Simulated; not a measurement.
The input, for the program:

```yaml
crystal:
  periodic: [false, false, false]
  atoms:
    - {symbol: Cu, position_ang: [0.000000, 0.015158, 0.388300]}
    - {symbol: O, position_ang: [0.000000, -0.102005, -1.414914]}
    - {symbol: H, position_ang: [0.000000, 0.663520, -2.021070]}
basis:
  gaussian: {orbitals: def2-SVP}
total_charge: 1
magnetization: {spin_polarized: false, initial_magnetization: 3}
correlation: {method: mp2, electrons: outside_noble_gas}
```

```sh
$ dft run in.yaml --threads 1 --pin off --events-out ev --progress --plain --max-ram 2393MiB
```

The program prints:

```
528 factors; integrals over basis functions are off by at most 7.3e-4 eV
mean field evaluation 1: about -46614.7348 eV, gradient 8.5e1 eV
mean field evaluation 2: about -46614.8489 eV, gradient 8.5e1 eV
mean field evaluation 4: about -46626.0356 eV, gradient 2.7e1 eV
mean field evaluation 8: about -46631.4087 eV, gradient 3.0e1 eV
mean field evaluation 16: about -46633.3696 eV, gradient 6.1e-2 eV
mean field evaluation 32: about -46633.3600 eV, gradient 3.5e0 eV
mean field evaluation 64: about -46633.3696 eV, gradient 2.5e-3 eV
mean field evaluation 96: about -46632.8791 eV, gradient 3.1e0 eV
mean field evaluation 128: about -46633.2453 eV, gradient 6.7e-1 eV
mean field evaluation 160: about -46632.7047 eV, gradient 7.1e-1 eV
mean field evaluation 192: about -46632.8088 eV, gradient 2.7e-2 eV
mean field evaluation 224: about -46625.2730 eV, gradient 3.7e1 eV
mean field evaluation 256: about -46628.0655 eV, gradient 2.5e0 eV
mean field evaluation 288: about -46633.3581 eV, gradient 6.1e-1 eV
mean field evaluation 320: about -46633.3695 eV, gradient 5.6e-2 eV
mean field -46633.36963219 eV, -1713.7447247497 hartree, gradient 9.9e-6 eV, S^2 3.750000; 18 other end points of the search recorded, 0 dependent functions left out
mean field evaluation 352: about -46629.5868 eV, gradient 8.1e0 eV
mean field evaluation 384: about -46633.4027 eV, gradient 5.5e-1 eV
mean field evaluation 416: about -46632.9995 eV, gradient 5.0e-4 eV
mean field evaluation 448: about -46632.7405 eV, gradient 3.2e-1 eV
mean field evaluation 480: about -46632.9146 eV, gradient 7.1e-2 eV
mean field evaluation 512: about -46629.3583 eV, gradient 3.0e1 eV
mean field evaluation 544: about -46628.8489 eV, gradient 5.7e0 eV
mean field evaluation 576: about -46633.3771 eV, gradient 3.5e0 eV
10 core orbitals not correlated: weight in the atoms' cores, before any rotation towards them, 1.000 or more for the frozen orbitals, at most 0.000 for the correlated occupied ones
reference -46633.36963219 eV, -1713.7447247497 hartree; 10, 7 occupied and 30, 33 virtual orbitals, 528 factors
second order -9.31330935 eV of doubles, -0.09124607 eV of singles
Total energy: -46642.77418760 eV, -1714.0903357866 hartree
```

Ran on 1 thread of Arm Neoverse V1, shared host: 9 s wall, 0.11 GiB peak host memory.
